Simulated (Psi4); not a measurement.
# A workflow on SF (Monosulfur monofluoride), part 2 of 4

Psi4 1.11. The steps go on from the part before.

### 3 The singlet cation: a single-point energy at PBE-D3(BJ)/6-31G (density fitting) (run 2)

The input, fs.dat:

```
memory 1.6 GB

molecule molecule1 {
  1 1
  F
  S 1 r2

  r2 = 1.754913
}


result, w = energy("pbe-d3(bj)/6-31G", return_wfn=True)
```

Started as:

```
$ psi4 fs.dat fs.out -n 1
```

fs.out:

```text
Psi4 1.11 release

   => Loading Basis Set <=

    Name: 6-31G
    Role: ORBITAL
    Keyword: BASIS

   => PBE-D3(BJ): Empirical Dispersion <=

        s6 =       1.000000
        s8 =       0.787500
        a1 =       0.428900
        a2 =       4.440700

         ---------------------------------------------------------
                                   SCF
                              RKS Reference
                        1 Threads,   1525 MiB Core
         ---------------------------------------------------------

  ==> Geometry <==

    Molecular point group: c2v
    Full point group: C_inf_v

    Geometry (in Angstrom), charge = 1, multiplicity = 1:

       Center              X                  Y                   Z               Mass
    ------------   -----------------  -----------------  -----------------  -----------------
         F            0.000000000000     0.000000000000    -1.100798139915    18.998403162730
         S            0.000000000000     0.000000000000     0.654114860085    31.972071174400

  Running in c2v symmetry.

  Rotational constants: A = ************  B =      0.45932  C =      0.45932 [cm^-1]
  Rotational constants: A = ************  B =  13770.09136  C =  13770.09136 [MHz]
  Nuclear repulsion =   43.421821102516205

  Charge       = 1
  Multiplicity = 1
  Electrons    = 24
  Nalpha       = 12
  Nbeta        = 12

  ==> Algorithm <==

  SCF Algorithm Type is DF.
  DIIS enabled.
  MOM disabled.
  Fractional occupation disabled.
  Guess Type is SAD.
  Energy threshold   = 1.00e-06
  Density threshold  = 1.00e-06
  Integral threshold = 1.00e-12

  ==> Primary Basis <==

  Basis Set: 6-31G
    Blend: 6-31G
    Number of shells: 12
    Number of basis functions: 22
    Number of Cartesian functions: 22
    Spherical Harmonics?: false
    Max angular momentum: 1

  ==> DFT Potential <==

   => LibXC <=

    Version 7.1.2

   => Composite Functional: PBE-D3BJ2B <=

    PBE GGA Exchange-Correlation Functional

    Deriv               =              1
    GGA                 =           TRUE
    Meta                =          FALSE

    Exchange Hybrid     =          FALSE
    MP2 Hybrid          =          FALSE

   => Exchange Functionals <=

    1.0000     XC_GGA_X_PBE

   => Correlation Functionals <=

    1.0000     XC_GGA_C_PBE

   => LibXC Density Thresholds  <==

    XC_GGA_C_PBE:  1.00E-12
    XC_GGA_X_PBE:  1.00E-15

   => Molecular Quadrature <=

    Radial Scheme          =       TREUTLER
    Pruning Scheme         =           NONE
    Nuclear Scheme         =       TREUTLER

    Blocking Scheme        =         OCTREE
    BS radius alpha        =              1
    Pruning alpha          =              1
    Radial Points          =             75
    Spherical Points       =            302
    Total Points           =          42522
    Total Blocks           =            381
    Max Points             =            253
    Max Functions          =             22
    Weights Tolerance      =       1.00E-15

   => Loading Basis Set <=

    Name: (6-31G AUX)
    Role: JKFIT
    Keyword: DF_BASIS_SCF

  ==> Integral Setup <==

  DFHelper Memory: AOs need 0.001 GiB; user supplied 1.093 GiB.
  SCF_SUBTYPE=INCORE selected. In-core MEM_DF algorithm will be used.
  Using in-core AOs.

  ==> MemDFJK: Density-Fitted J/K Matrices <==

    J tasked:                   Yes
    K tasked:                    No
    wK tasked:                   No
    Memory [MiB]:              1119
    Algorithm:                 Core
    Schwarz Cutoff:           1E-12
    Mask sparsity (%):       0.4132
    Fitting Condition:        1E-10

   => Auxiliary Basis Set <=

  Basis Set: (6-31G AUX)
    Blend: CC-PVDZ-JKFIT
    Number of shells: 60
    Number of basis functions: 211
    Number of Cartesian functions: 211
    Spherical Harmonics?: false
    Max angular momentum: 3

  Cached 100.0% of DFT collocation blocks in 0.024 [GiB].

  Minimum eigenvalue in the overlap matrix is 1.0876362147E-01.
  Reciprocal condition number of the overlap matrix is 4.1251428627E-02.
    Using symmetric orthogonalization.

  ==> Pre-Iterations <==

  SCF Guess: Superposition of Atomic Densities via on-the-fly atomic UHF (no occupation information).

   -------------------------
    Irrep   Nso     Nmo
   -------------------------
     A1        12      12
     A2         0       0
     B1         5       5
     B2         5       5
   -------------------------
    Total      22      22
   -------------------------

  ==> Iterations <==

                           Total Energy        Delta E     RMS |[F,P]|

   @DF-RKS iter SAD:  -497.34175183890409   -4.97342e+02   0.00000e+00
    Occupation by irrep:
             A1    A2    B1    B2
    DOCC [     7,    0,    2,    3 ]
    NA   [     7,    0,    2,    3 ]
    NB   [     7,    0,    2,    3 ]

   @DF-RKS iter   1:  -497.16382450774000    1.77927e-01   1.52306e-02 ADIIS/DIIS
   @DF-RKS iter   2:  -495.92513587807849    1.23869e+00   1.15273e-01 ADIIS
    Occupation by irrep:
             A1    A2    B1    B2
    DOCC [     7,    0,    3,    2 ]
    NA   [     7,    0,    3,    2 ]
    NB   [     7,    0,    3,    2 ]

   @DF-RKS iter   3:  -497.16667602809395   -1.24154e+00   1.79119e-02 ADIIS/DIIS
    Occupation by irrep:
             A1    A2    B1    B2
    DOCC [     7,    0,    2,    3 ]
    NA   [     7,    0,    2,    3 ]
    NB   [     7,    0,    2,    3 ]

   @DF-RKS iter   4:  -497.18834096549324   -2.16649e-02   7.82711e-03 ADIIS/DIIS
    Occupation by irrep:
             A1    A2    B1    B2
    DOCC [     7,    0,    3,    2 ]
    NA   [     7,    0,    3,    2 ]
    NB   [     7,    0,    3,    2 ]

   @DF-RKS iter   5:  -497.19195358787914   -3.61262e-03   3.23830e-03 ADIIS/DIIS
    Occupation by irrep:
             A1    A2    B1    B2
    DOCC [     7,    0,    2,    3 ]
    NA   [     7,    0,    2,    3 ]
    NB   [     7,    0,    2,    3 ]

   @DF-RKS iter   6:  -497.19304350144904   -1.08991e-03   1.49755e-03 ADIIS/DIIS
   @DF-RKS iter   7:  -497.19278500592407    2.58496e-04   1.68265e-03 ADIIS/DIIS
    Occupation by irrep:
             A1    A2    B1    B2
    DOCC [     7,    0,    3,    2 ]
    NA   [     7,    0,    3,    2 ]
    NB   [     7,    0,    3,    2 ]

   @DF-RKS iter   8:  -497.19312791531411   -3.42909e-04   1.14384e-03 ADIIS/DIIS
   @DF-RKS iter   9:  -497.18898798991432    4.13993e-03   6.00655e-03 ADIIS/DIIS
   @DF-RKS iter  10:  -497.18999678808359   -1.00880e-03   5.22109e-03 ADIIS/DIIS
   @DF-RKS iter  11:  -497.18957405249267    4.22736e-04   5.63231e-03 ADIIS/DIIS
    Occupation by irrep:
             A1    A2    B1    B2
    DOCC [     7,    0,    2,    3 ]
    NA   [     7,    0,    2,    3 ]
    NB   [     7,    0,    2,    3 ]

   @DF-RKS iter  12:  -497.19152876173473   -1.95471e-03   4.03259e-03 ADIIS/DIIS
   @DF-RKS iter  13:  -497.19081160249510    7.17159e-04   4.56034e-03 ADIIS/DIIS
    Occupation by irrep:
             A1    A2    B1    B2
    DOCC [     7,    0,    3,    2 ]
    NA   [     7,    0,    3,    2 ]
    NB   [     7,    0,    3,    2 ]

   @DF-RKS iter  14:  -497.19190710150292   -1.09550e-03   3.52490e-03 ADIIS/DIIS
   @DF-RKS iter  15:  -497.19226935601034   -3.62255e-04   3.01261e-03 ADIIS/DIIS
    Occupation by irrep:
             A1    A2    B1    B2
    DOCC [     7,    0,    2,    3 ]
    NA   [     7,    0,    2,    3 ]
    NB   [     7,    0,    2,    3 ]

   @DF-RKS iter  16:  -497.19248157891769   -2.12223e-04   2.75640e-03 ADIIS/DIIS
   @DF-RKS iter  17:  -497.19135553647089    1.12604e-03   3.94697e-03 ADIIS/DIIS
   @DF-RKS iter  18:  -497.19134974923674    5.78723e-06   3.87993e-03 ADIIS/DIIS
   @DF-RKS iter  19:  -497.19139422106417   -4.44718e-05   3.80163e-03 ADIIS/DIIS
    Occupation by irrep:
             A1    A2    B1    B2
    DOCC [     7,    0,    3,    2 ]
    NA   [     7,    0,    3,    2 ]
    NB   [     7,    0,    3,    2 ]

   @DF-RKS iter  20:  -497.19166802666894   -2.73806e-04   3.54043e-03 ADIIS/DIIS
    Occupation by irrep:
             A1    A2    B1    B2
    DOCC [     7,    0,    2,    3 ]
    NA   [     7,    0,    2,    3 ]
    NB   [     7,    0,    2,    3 ]

   @DF-RKS iter  21:  -497.19266165113453   -9.93624e-04   2.33121e-03 ADIIS/DIIS
   @DF-RKS iter  22:  -497.19130770960516    1.35394e-03   4.01160e-03 ADIIS/DIIS
   @DF-RKS iter  23:  -497.19112392913848    1.83780e-04   4.06097e-03 ADIIS/DIIS
   @DF-RKS iter  24:  -497.19211433246369   -9.90403e-04   3.12577e-03 ADIIS/DIIS
    Occupation by irrep:
             A1    A2    B1    B2
    DOCC [     7,    0,    3,    2 ]
    NA   [     7,    0,    3,    2 ]
    NB   [     7,    0,    3,    2 ]

   @DF-RKS iter  25:  -497.19217088780499   -5.65553e-05   3.09370e-03 ADIIS/DIIS
   @DF-RKS iter  26:  -497.18999583250610    2.17506e-03   5.05785e-03 ADIIS/DIIS
   @DF-RKS iter  27:  -497.19023278119175   -2.36949e-04   4.74533e-03 ADIIS/DIIS
   @DF-RKS iter  28:  -497.19244673269873   -2.21395e-03   2.64178e-03 ADIIS/DIIS
    Occupation by irrep:
             A1    A2    B1    B2
    DOCC [     7,    0,    2,    3 ]
    NA   [     7,    0,    2,    3 ]
    NB   [     7,    0,    2,    3 ]

   @DF-RKS iter  29:  -497.19208651875846    3.60214e-04   3.22003e-03 ADIIS/DIIS
   @DF-RKS iter  30:  -497.19225529513079   -1.68776e-04   2.90431e-03 ADIIS/DIIS
   @DF-RKS iter  31:  -497.19199412883052    2.61166e-04   3.23781e-03 ADIIS/DIIS
   @DF-RKS iter  32:  -497.19160903540040    3.85093e-04   3.60891e-03 ADIIS/DIIS
   @DF-RKS iter  33:  -497.19183711152652   -2.28076e-04   3.36231e-03 ADIIS/DIIS
   @DF-RKS iter  34:  -497.19155603296571    2.81079e-04   3.65396e-03 ADIIS/DIIS
   @DF-RKS iter  35:  -497.19161104713578   -5.50142e-05   3.58131e-03 ADIIS/DIIS
    Occupation by irrep:
             A1    A2    B1    B2
    DOCC [     7,    0,    3,    2 ]
    NA   [     7,    0,    3,    2 ]
    NB   [     7,    0,    3,    2 ]

   @DF-RKS iter  36:  -497.19192506088234   -3.14014e-04   3.26181e-03 ADIIS/DIIS
   @DF-RKS iter  37:  -497.19009345036960    1.83161e-03   4.92338e-03 ADIIS/DIIS
   @DF-RKS iter  38:  -497.18939675080935    6.96700e-04   5.30158e-03 ADIIS/DIIS
   @DF-RKS iter  39:  -497.18928551508930    1.11236e-04   5.31423e-03 ADIIS/DIIS
   @DF-RKS iter  40:  -497.18992761427700   -6.42099e-04   4.84908e-03 ADIIS/DIIS
   @DF-RKS iter  41:  -497.19019397228936   -2.66358e-04   4.66705e-03 ADIIS/DIIS
   @DF-RKS iter  42:  -497.19083649921555   -6.42527e-04   4.20038e-03 ADIIS/DIIS
    Occupation by irrep:
             A1    A2    B1    B2
    DOCC [     7,    0,    2,    3 ]
    NA   [     7,    0,    2,    3 ]
    NB   [     7,    0,    2,    3 ]

   @DF-RKS iter  43:  -497.19169968076176   -8.63182e-04   3.46840e-03 ADIIS/DIIS
   @DF-RKS iter  44:  -497.19162880159325    7.08792e-05   3.56731e-03 ADIIS/DIIS
   @DF-RKS iter  45:  -497.19105555319436    5.73248e-04   4.09586e-03 ADIIS/DIIS
   @DF-RKS iter  46:  -497.19035640340923    6.99150e-04   4.61511e-03 ADIIS/DIIS
   @DF-RKS iter  47:  -497.19190392489395   -1.54752e-03   3.18660e-03 ADIIS/DIIS
    Occupation by irrep:
             A1    A2    B1    B2
    DOCC [     7,    0,    3,    2 ]
    NA   [     7,    0,    3,    2 ]
    NB   [     7,    0,    3,    2 ]

   @DF-RKS iter  48:  -497.19148391718312    4.20008e-04   3.72156e-03 ADIIS/DIIS
   @DF-RKS iter  49:  -497.19104224442066    4.41673e-04   4.10551e-03 ADIIS/DIIS
   @DF-RKS iter  50:  -497.19095155375925    9.06907e-05   4.17651e-03 ADIIS/DIIS
   @DF-RKS iter  51:  -497.19164780746064   -6.96254e-04   3.55345e-03 ADIIS/DIIS
   @DF-RKS iter  52:  -497.19133493447845    3.12873e-04   3.88898e-03 ADIIS/DIIS
   @DF-RKS iter  53:  -497.19144498581545   -1.10051e-04   3.76866e-03 ADIIS/DIIS
    Occupation by irrep:
             A1    A2    B1    B2
    DOCC [     7,    0,    2,    3 ]
    NA   [     7,    0,    2,    3 ]
    NB   [     7,    0,    2,    3 ]

   @DF-RKS iter  54:  -497.19137135968066    7.36261e-05   3.84235e-03 ADIIS/DIIS
   @DF-RKS iter  55:  -497.19205445021703   -6.83091e-04   3.16581e-03 ADIIS/DIIS
    Occupation by irrep:
             A1    A2    B1    B2
    DOCC [     7,    0,    3,    2 ]
    NA   [     7,    0,    3,    2 ]
    NB   [     7,    0,    3,    2 ]

   @DF-RKS iter  56:  -497.19239815684926   -3.43707e-04   2.79545e-03 ADIIS/DIIS
    Occupation by irrep:
             A1    A2    B1    B2
    DOCC [     7,    0,    2,    3 ]
    NA   [     7,    0,    2,    3 ]
    NB   [     7,    0,    2,    3 ]

   @DF-RKS iter  57:  -497.19014976865196    2.24839e-03   4.92049e-03 ADIIS/DIIS
   @DF-RKS iter  58:  -497.19206890131454   -1.91913e-03   3.04103e-03 ADIIS/DIIS
    Occupation by irrep:
             A1    A2    B1    B2
    DOCC [     7,    0,    3,    2 ]
    NA   [     7,    0,    3,    2 ]
    NB   [     7,    0,    3,    2 ]

   @DF-RKS iter  59:  -497.19031844758325    1.75045e-03   4.71571e-03 ADIIS/DIIS
    Occupation by irrep:
             A1    A2    B1    B2
    DOCC [     7,    0,    2,    3 ]
    NA   [     7,    0,    2,    3 ]
    NB   [     7,    0,    2,    3 ]

   @DF-RKS iter  60:  -497.19210389957516   -1.78545e-03   2.92732e-03 ADIIS/DIIS
    Occupation by irrep:
             A1    A2    B1    B2
    DOCC [     7,    0,    3,    2 ]
    NA   [     7,    0,    3,    2 ]
    NB   [     7,    0,    3,    2 ]

   @DF-RKS iter  61:  -497.19190680289165    1.97097e-04   3.30529e-03 ADIIS/DIIS
   @DF-RKS iter  62:  -497.19043078943344    1.47601e-03   4.67903e-03 ADIIS/DIIS
   @DF-RKS iter  63:  -497.19127933714606   -8.48548e-04   3.89989e-03 ADIIS/DIIS
   @DF-RKS iter  64:  -497.19036306042744    9.16277e-04   4.70747e-03 ADIIS/DIIS
   @DF-RKS iter  65:  -497.19101847275095   -6.55412e-04   4.13874e-03 ADIIS/DIIS
   @DF-RKS iter  66:  -497.19049403587303    5.24437e-04   4.58089e-03 ADIIS/DIIS
   @DF-RKS iter  67:  -497.19137712413180   -8.83088e-04   3.80627e-03 ADIIS/DIIS
    Occupation by irrep:
             A1    A2    B1    B2
    DOCC [     7,    0,    2,    3 ]
    NA   [     7,    0,    2,    3 ]
    NB   [     7,    0,    2,    3 ]

   @DF-RKS iter  68:  -497.19124180349678    1.35321e-04   3.97291e-03 ADIIS/DIIS
   @DF-RKS iter  69:  -497.19219844010144   -9.56637e-04   2.97790e-03 ADIIS/DIIS
   @DF-RKS iter  70:  -497.19179062686612    4.07813e-04   3.52335e-03 ADIIS/DIIS
   @DF-RKS iter  71:  -497.19172581046837    6.48164e-05   3.51453e-03 ADIIS/DIIS
    Occupation by irrep:
             A1    A2    B1    B2
    DOCC [     7,    0,    3,    2 ]
    NA   [     7,    0,    3,    2 ]
    NB   [     7,    0,    3,    2 ]

   @DF-RKS iter  72:  -497.18983286882047    1.89294e-03   5.08822e-03 ADIIS/DIIS
   @DF-RKS iter  73:  -497.19164833979488   -1.81547e-03   3.51828e-03 ADIIS/DIIS
    Occupation by irrep:
             A1    A2    B1    B2
    DOCC [     7,    0,    2,    3 ]
    NA   [     7,    0,    2,    3 ]
    NB   [     7,    0,    2,    3 ]

   @DF-RKS iter  74:  -497.19270437294085   -1.05603e-03   2.31519e-03 ADIIS/DIIS
   @DF-RKS iter  75:  -497.19051527066574    2.18910e-03   4.64146e-03 ADIIS/DIIS
   @DF-RKS iter  76:  -497.19137687283404   -8.61602e-04   3.79104e-03 ADIIS/DIIS
    Occupation by irrep:
             A1    A2    B1    B2
    DOCC [     7,    0,    3,    2 ]
    NA   [     7,    0,    3,    2 ]
    NB   [     7,    0,    3,    2 ]

   @DF-RKS iter  77:  -497.19192439671559   -5.47524e-04   3.30309e-03 ADIIS/DIIS
   @DF-RKS iter  78:  -497.19091574466614    1.00865e-03   4.27749e-03 ADIIS/DIIS
    Occupation by irrep:
             A1    A2    B1    B2
    DOCC [     7,    0,    2,    3 ]
    NA   [     7,    0,    2,    3 ]
    NB   [     7,    0,    2,    3 ]

   @DF-RKS iter  79:  -497.19101457051073   -9.88258e-05   4.13694e-03 ADIIS/DIIS
   @DF-RKS iter  80:  -497.19150817067822   -4.93600e-04   3.69951e-03 ADIIS/DIIS
   @DF-RKS iter  81:  -497.19048586051525    1.02231e-03   4.59495e-03 ADIIS/DIIS
   @DF-RKS iter  82:  -497.19117350411040   -6.87644e-04   3.97904e-03 ADIIS/DIIS
   @DF-RKS iter  83:  -497.19020529766323    9.68206e-04   4.77927e-03 ADIIS/DIIS
    Occupation by irrep:
             A1    A2    B1    B2
    DOCC [     7,    0,    3,    2 ]
    NA   [     7,    0,    3,    2 ]
    NB   [     7,    0,    3,    2 ]

   @DF-RKS iter  84:  -497.19165929173522   -1.45399e-03   3.52422e-03 ADIIS/DIIS
   @DF-RKS iter  85:  -497.19048769236002    1.17160e-03   4.55155e-03 ADIIS/DIIS
   @DF-RKS iter  86:  -497.19122835974139   -7.40667e-04   3.89209e-03 ADIIS/DIIS
   @DF-RKS iter  87:  -497.19095662234020    2.71737e-04   4.17274e-03 ADIIS/DIIS
   @DF-RKS iter  88:  -497.19039188954713    5.64733e-04   4.59991e-03 ADIIS/DIIS
   @DF-RKS iter  89:  -497.19099890775067   -6.07018e-04   4.08648e-03 ADIIS/DIIS
   @DF-RKS iter  90:  -497.19084826185059    1.50646e-04   4.24436e-03 ADIIS/DIIS
   @DF-RKS iter  91:  -497.19056784423935    2.80418e-04   4.44861e-03 ADIIS/DIIS
    Occupation by irrep:
             A1    A2    B1    B2
    DOCC [     7,    0,    2,    3 ]
    NA   [     7,    0,    2,    3 ]
    NB   [     7,    0,    2,    3 ]

   @DF-RKS iter  92:  -497.19025165478246    3.16189e-04   4.69102e-03 ADIIS/DIIS
   @DF-RKS iter  93:  -497.18992503006507    3.26625e-04   4.88824e-03 ADIIS/DIIS
   @DF-RKS iter  94:  -497.19199334884013   -2.06832e-03   3.10372e-03 ADIIS/DIIS
   @DF-RKS iter  95:  -497.18948664256061    2.50671e-03   5.29792e-03 ADIIS/DIIS
    Occupation by irrep:
             A1    A2    B1    B2
    DOCC [     7,    0,    3,    2 ]
    NA   [     7,    0,    3,    2 ]
    NB   [     7,    0,    3,    2 ]

   @DF-RKS iter  96:  -497.19286018877079   -3.37355e-03   1.90399e-03 ADIIS/DIIS
   @DF-RKS iter  97:  -497.19055396370356    2.30623e-03   4.59290e-03 ADIIS/DIIS
   @DF-RKS iter  98:  -497.19108128763713   -5.27324e-04   3.98806e-03 ADIIS/DIIS
   @DF-RKS iter  99:  -497.19102265150087    5.86361e-05   4.08576e-03 ADIIS/DIIS
   @DF-RKS iter 100:  -497.19103224110341   -9.58960e-06   4.06770e-03 ADIIS/DIIS

PsiException: Could not converge SCF iterations in 100 iterations.

  Failed to converge.

psi4.driver.p4util.exceptions.SCFConvergenceError: Could not converge SCF iterations in 100 iterations.

Printing out the relevant lines from the Psithon --> Python processed input file:
      F
      S 1 r2
      r2 = 1.754913
    ""","molecule1")
    core.IO.set_default_namespace("molecule1")
--> result, w = energy("pbe-d3(bj)/6-31G", return_wfn=True)

!-------------------------------------------------------!
!                                                       !
!  Could not converge SCF iterations in 100 iterations. !
!                                                       !
!-------------------------------------------------------!

    Psi4 run time: 0:00:11.30
```

Run time: 13 s. Hardware: 1 thread of Intel Xeon Platinum 8259CL at 2.50GHz (Skylake/Cascade Lake), shared host; peak memory 0.23 GiB.

The run stopped without converging.

### 4 The singlet cation: a single-point energy at PBE-D3(BJ)/6-31G (density fitting) (run 3)

The input, fs.dat:

```
memory 1.6 GB

molecule molecule1 {
  1 1
  F
  S 1 r2

  r2 = 1.754913
}

set {
  level_shift        0.3
  level_shift_cutoff 1e-09
  d_convergence      1e-06
  maxiter            150
}

energy_value, wavefunction = energy("pbe-d3bj2b/6-31G", return_wfn=True)
print_variables()
```

Started as:

```
$ psi4 -i fs.dat -o fs.out -n 1
```

fs.out (excerpt; [...] marks lines left out):

```text
[...]
  Running in c2v symmetry.
[...]
  Nuclear repulsion =   43.421821102516205
[...]
  Multiplicity = 1
[...]
  Nalpha       = 12
  Nbeta        = 12
[...]
    Number of basis functions: 22
[...]
   @DF-RKS iter   1:  -497.16382450774000    1.77927e-01   1.52306e-02 ADIIS/DIIS/SHIFT
[...]
   @DF-RKS iter  27:  -497.19350429930859   -1.03910e-10   9.36993e-07 DIIS/SHIFT
[...]
    Orbital Energies [Eh]
    ---------------------
    Doubly Occupied:
       1A1   -88.556441     2A1   -24.680237     3A1    -8.168057
       1B2    -6.200317     4A1    -6.194570     1B1    -6.168393
       5A1    -1.446881     6A1    -1.010630     7A1    -0.771335
       2B2    -0.733537     2B1    -0.707320     3B1    -0.566641
[...]
  @DF-RKS Final Energy:  -497.19350429930859
   => Energetics <=
    Nuclear Repulsion Energy =             43.4218211025162049
    One-Electron Energy =                -765.7083745281590836
    Two-Electron Energy =                 260.4883889153196606
    DFT Exchange-Correlation Energy =     -35.3949069908986544
    Empirical Dispersion Energy =          -0.0004327980867060
    VV10 Nonlocal Energy =                  0.0000000000000000
    Total Energy =                       -497.1935042993085858
[...]
```

It took 6.3 s on 1 thread of Intel Xeon Platinum 8259CL at 2.50GHz (Skylake/Cascade Lake), shared host; peak memory 0.23 GiB.

(Part 2 of 4 ends here.)
